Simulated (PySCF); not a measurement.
# NH3 (ammonia): HF/3-21G

Aim: the vertical singlet–triplet gap of NH3 (ammonia) at HF/3-21G, from 2 runs. Input form: a Python script.

Program for the calculation: PySCF 2.14.0.

4 further runs of the same task are left out: 4 set aside as unsound or not needed.

**1. Starting point**

NH3: 4 atoms, total charge 0, spin state singlet. As SMILES, `N`. Geometry: relaxed at GFN2-xTB.

Bond lengths: N1–H2 1.013 Å, N1–H3 1.013 Å, N1–H4 1.013 Å. Angles: H2–N1–H3 107.7°, H2–N1–H4 107.7°, H3–N1–H4 107.7°.

**2. A single-point energy at HF/3-21G**

File mol.xyz:

```xyz
4

N     -0.068160     0.242830     0.108060
H      0.491930    -0.300470     0.753380
H     -0.891960    -0.300620    -0.118350
H      0.468190     0.358250    -0.743090
```

File input.py:

```python
# N
from pyscf import gto, scf

system = gto.M(
    atom='mol.xyz',
    basis='3-21g',
    verbose=3,
    max_memory=1860,
    spin=0,
)

mf = scf.RHF(system)
mf.conv_tol = 1e-10
mf.kernel()
if not mf.converged:
    mf = mf.newton().run(mf.mo_coeff, mf.mo_occ)

etot = mf.e_tot
print('E(%s) = %.9f' % ('HF', etot))
```

Run with:

```
$ OMP_NUM_THREADS=1 python input.py
```

Output:

```text
converged SCF energy = -55.8710327719876
E(HF) = -55.871032772
```

Wall time 0.66 s (1 thread of Arm Neoverse V1, shared host); peak memory 0.099 GiB.

**3. The triplet, same level**

File input.xyz:

```xyz
4
H3N
N     -0.068160     0.242830     0.108060
H      0.491930    -0.300470     0.753380
H     -0.891960    -0.300620    -0.118350
H      0.468190     0.358250    -0.743090
```

File job.py:

```python
from pyscf import gto, scf

mol = gto.Mole()
mol.atom = 'input.xyz'
mol.charge = 0
mol.basis = '3-21g'
mol.spin = 2
mol.max_memory = 1860
mol.verbose = 3
mol.build()

hf = scf.UHF(mol)
hf.conv_tol = 1e-10
hf.kernel()
if not hf.converged:
    hf = hf.newton().run(hf.mo_coeff, hf.mo_occ)

e_tot = hf.e_tot
print('Final energy', e_tot)
```

Run with:

```
$ OMP_NUM_THREADS=1 python job.py
```

Output:

```text
WARN: HOMO 0.182473863320928 >= LUMO -0.310704210968432

converged SCF energy = -55.602837117222  <S^2> = 2.0019045  2S+1 = 3.0012694
Final energy -55.60283711722196
```

It took 0.67 s on 1 thread of Arm Neoverse V1, shared host; peak memory 0.099 GiB.

**4. Results**

At HF/3-21G:

| quantity | value |
| --- | --- |
| singlet: total energy | -55.87103 Eh |
| singlet: dipole moment | 2.11 D |
| singlet: HOMO energy | -10.93 eV |
| singlet: LUMO energy | 7.32 eV |
| singlet: HOMO–LUMO gap | 18.25 eV |
| triplet: total energy | -55.60284 Eh |
| triplet: dipole moment | 0.26 D |
| triplet: HOMO energy (highest over α and β) | -1.82 eV |
| triplet: LUMO energy (lowest over α and β) | 1.49 eV |
| triplet: ⟨S²⟩ | 2.002 |
| vertical energy of the triplet above the singlet | 7.298 eV |

What this shows: At this shape the triplet lies 7.30 eV (704 kJ/mol) above the singlet. Mulliken charges (singlet) run from -0.84 on N1 to +0.28 on H2. Mulliken charges (triplet) run from -0.27 on N1 to +0.09 on H3.
